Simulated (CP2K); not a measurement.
**GFN0-xTB run of CH2FO2S− (SMILES O=S([O-])CF)**

What is the energy change on altering one bond length of CH2FO2S− at GFN0-xTB? 

Program for the calculation: CP2K 2026.2.

### Step 1. The molecule

The species is CH2FO2S− (7 atoms), meant as a singlet with charge -1. SMILES: `O=S([O-])CF`. Geometry: relaxed at GFN2-xTB. This is one conformer, not always the lowest.

Bond lengths: O1–S2 1.488 Å, S2–O3 1.485 Å, S2–C4 1.975 Å, C4–F5 1.389 Å, C4–H6 1.091 Å, C4–H7 1.091 Å. Angles: O1–S2–O3 112.4°, O1–S2–C4 98.5°, O3–S2–C4 100.9°, S2–C4–F5 113.7°, S2–C4–H6 108.3°, S2–C4–H7 108.2°, F5–C4–H6 107.5°, F5–C4–H7 107.3°, H6–C4–H7 111.7°.

### Step 2. The energy at GFN0-xTB

The input, molecule.pdb:

```
HETATM    1 O    MOL A   1      -1.521   1.024   0.826  1.00  0.00           O
HETATM    2 S    MOL A   1      -0.036   0.925   0.840  1.00  0.00           S
HETATM    3 O    MOL A   1       0.467   0.111   1.976  1.00  0.00           O
HETATM    4 C    MOL A   1       0.185  -0.346  -0.656  1.00  0.00           C
HETATM    5 F    MOL A   1       1.301  -0.094  -1.444  1.00  0.00           F
HETATM    6 H    MOL A   1       0.295  -1.349  -0.241  1.00  0.00           H
HETATM    7 H    MOL A   1      -0.692  -0.269  -1.300  1.00  0.00           H
END
```

The input, molecule.inp:

```
&FORCE_EVAL
  METHOD QUICKSTEP
  &DFT
    CHARGE -1
    &QS
      METHOD XTB
      EPS_DEFAULT 1.0E-10
      &XTB
        GFN_TYPE 0
        CHECK_ATOMIC_CHARGES F
      &END XTB
    &END QS
    &POISSON
      PERIODIC NONE
      POISSON_SOLVER ANALYTIC
    &END POISSON
    &SCF
      SCF_GUESS ATOMIC
      EPS_SCF 1.0E-07
      MAX_SCF 150
      ADDED_MOS 2
      &DIAGONALIZATION
        ALGORITHM STANDARD
      &END DIAGONALIZATION
      &MIXING
        METHOD DIRECT_P_MIXING
        ALPHA 0.4
      &END MIXING
    &END SCF
    &PRINT
      &MOMENTS
        PERIODIC F
        REFERENCE COM
        MAX_MOMENT 1
      &END MOMENTS
      &MO ON
        ENERGIES T
        OCCUPATION_NUMBERS T
        NDIGITS 6
        &EACH
          QS_SCF 0
        &END EACH
        ADD_LAST NUMERIC
      &END MO
      &HIRSHFELD OFF
      &END HIRSHFELD
    &END PRINT
  &END DFT
  &SUBSYS
    &CELL
      ABC 14.8 14.4 15.4
      PERIODIC NONE
    &END CELL
    &TOPOLOGY
      COORD_FILE_NAME molecule.pdb
      COORD_FILE_FORMAT PDB
      CONN_FILE_FORMAT OFF
      &CENTER_COORDINATES
      &END CENTER_COORDINATES
    &END TOPOLOGY
  &END SUBSYS
&END FORCE_EVAL

&GLOBAL
  PROJECT molecule
  RUN_TYPE ENERGY
  PRINT_LEVEL MEDIUM
&END GLOBAL
```

Started as:

```console
$ OMP_NUM_THREADS=1 cp2k.psmp -i molecule.inp -o molecule.out
```

Output:

```text
CP2K| version string:                                       CP2K version 2026.2
[...]
 GLOBAL| Method name                                                        CP2K
[...]
 GLOBAL| Run type                                                         ENERGY
[...]
                             - Atoms:                                          7
[...]
                             - Spherical basis functions:                     29
[...]
 Number of electrons:                                                         32
[...]
 TB_DIPOLE| Moment [Debye]          2.18737543       0.31583411      -3.86626821
 TB_DIPOLE| Derivative [a.u.]       0.00000000       0.00000000       0.00000000
[...]
 ENERGY| Total FORCE_EVAL ( QS ) energy [hartree]            -18.312658170184541
[...]
```

It took 1 s on 1 thread of Intel Xeon Platinum 8488C (Sapphire Rapids), shared host; peak memory 0.19 GiB.

### Step 3. The distorted shape, same level

The input, molecule.pdb:

```
HETATM    1 O    MOL A   1      -1.543   1.151   0.975  1.00  0.00           O
HETATM    2 S    MOL A   1      -0.058   1.052   0.989  1.00  0.00           S
HETATM    3 O    MOL A   1       0.445   0.238   2.125  1.00  0.00           O
HETATM    4 C    MOL A   1       0.185  -0.346  -0.656  1.00  0.00           C
HETATM    5 F    MOL A   1       1.301  -0.094  -1.444  1.00  0.00           F
HETATM    6 H    MOL A   1       0.295  -1.349  -0.241  1.00  0.00           H
HETATM    7 H    MOL A   1      -0.692  -0.269  -1.300  1.00  0.00           H
END
```

The input, calc.inp:

```
&GLOBAL
  PROJECT_NAME calc
  RUN_TYPE ENERGY
  PRINT_LEVEL MEDIUM
&END GLOBAL

&FORCE_EVAL
  METHOD QUICKSTEP
  &DFT
    CHARGE -1
    &QS
      METHOD XTB
      EPS_DEFAULT 1.0E-10
      &XTB
        GFN_TYPE 0
        CHECK_ATOMIC_CHARGES F
      &END XTB
    &END QS
    ! no periodic images
    &POISSON
      PERIODIC NONE
      POISSON_SOLVER ANALYTIC
    &END POISSON
    ! SCF settings
    &SCF
      SCF_GUESS ATOMIC
      EPS_SCF 1.0E-07
      MAX_SCF 150
      ADDED_MOS 2
      &DIAGONALIZATION
        ALGORITHM STANDARD
      &END DIAGONALIZATION
      &MIXING
        METHOD DIRECT_P_MIXING
        ALPHA 0.4
      &END MIXING
    &END SCF
    &PRINT
      &MOMENTS
        PERIODIC F
        REFERENCE COM
        MAX_MOMENT 1
      &END MOMENTS
      &MO ON
        ENERGIES T
        OCCUPATION_NUMBERS T
        NDIGITS 6
        &EACH
          QS_SCF 0
        &END EACH
        ADD_LAST NUMERIC
      &END MO
      &HIRSHFELD OFF
      &END HIRSHFELD
    &END PRINT
  &END DFT
  &SUBSYS
    ! vacuum box
    &CELL
      ABC 14.8 14.5 15.6
      PERIODIC NONE
    &END CELL
    &TOPOLOGY
      COORD_FILE_NAME molecule.pdb
      COORD_FILE_FORMAT PDB
      CONN_FILE_FORMAT OFF
      &CENTER_COORDINATES
      &END CENTER_COORDINATES
    &END TOPOLOGY
  &END SUBSYS
&END FORCE_EVAL
```

Started as:

```console
$ OMP_NUM_THREADS=1 cp2k.psmp -i calc.inp -o calc.out
```

Output:

```text
CP2K| version string:                                       CP2K version 2026.2
[...]
 GLOBAL| Method name                                                        CP2K
[...]
 GLOBAL| Run type                                                         ENERGY
[...]
                             - Atoms:                                          7
[...]
                             - Spherical basis functions:                     29
[...]
 Number of electrons:                                                         32
[...]
 TB_DIPOLE| Moment [Debye]          1.86426191       0.98031183      -2.65270883
 TB_DIPOLE| Derivative [a.u.]       0.00000000       0.00000000       0.00000000
[...]
 ENERGY| Total FORCE_EVAL ( QS ) energy [hartree]            -18.305257098949994
[...]
```

It took 1.4 s on 1 thread of Intel Xeon Platinum 8488C (Sapphire Rapids), shared host; peak memory 0.19 GiB.

### Step 4. Results

Level: GFN0-xTB.

```
                                                         quantity         value
                                        first shape: total energy  -18.31266 Eh
                                         first shape: HOMO energy     -10.37 eV
                                         first shape: LUMO energy      -5.55 eV
                                       first shape: HOMO–LUMO gap       4.82 eV
                                   first shape: dispersion energy  -5.24 kJ/mol
                                    distorted shape: total energy  -18.30526 Eh
                                     distorted shape: HOMO energy     -10.37 eV
                                     distorted shape: LUMO energy      -6.46 eV
                                   distorted shape: HOMO–LUMO gap       3.92 eV
                               distorted shape: dispersion energy  -5.15 kJ/mol
energy change with the S2–C4 bond stretched from 1.975 to 2.172 Å      0.201 eV
```

What this shows: With the S2–C4 bond stretched from 1.975 to 2.172 Å the energy rises by 0.20 eV (19.4 kJ/mol). The first shape isn't relaxed at this level, so the change isn't measured from a minimum.
